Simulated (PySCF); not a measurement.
Gas-phase reaction: 2 Al(CH3)F2 + F2 + 2 H = 2 AlH3 + 2 CHF3

Energies from PySCF, thermal terms from the rigid-rotor harmonic-oscillator model, ideal gas at 1 bar. † marks an energy on the PBE0/def2-TZVP geometry and frequencies; other levels use their own. MP2 and CCSD(T) freeze the core. 6-31G* has spherical d functions here. Open shells (unrestricted): H (multiplicity 2); the rest are closed-shell singlets. B3LYP is the form with VWN-RPA correlation. Al(CH3)F2, AlH3: computed as isolated molecules; such fragments, hydroxides, amides, oligomers or adducts are transient or little studied in the gas. MP2 isn't extrapolated to the basis-set limit. CCSD(T) isn't extrapolated to the basis-set limit.

| level | ΔH°(298 K), kJ |
|---|---|
| B3LYP/6-31G* | 20 |
| B3LYP/def2-TZVP† | ___ |
| CCSD(T)/def2-SVP† | 28 |
| CCSD(T)/def2-TZVPP† | ___ |
| HF/6-31G* | 47 |
| HF/def2-TZVP† | ___ |
| M06-2X/def2-TZVP† | 92 |
| MP2/def2-TZVPP† | ___ |
| PBE/def2-SVP | 1 |
| PBE0/def2-SVP† | -15 |
| PBE0/def2-TZVP | 66 |

Q: What belongs in the gaps?

A: 
- B3LYP/def2-TZVP†, ΔH°(298 K), kJ: 71
- CCSD(T)/def2-TZVPP†, ΔH°(298 K), kJ: 90
- HF/def2-TZVP†, ΔH°(298 K), kJ: 67
- MP2/def2-TZVPP†, ΔH°(298 K), kJ: 139
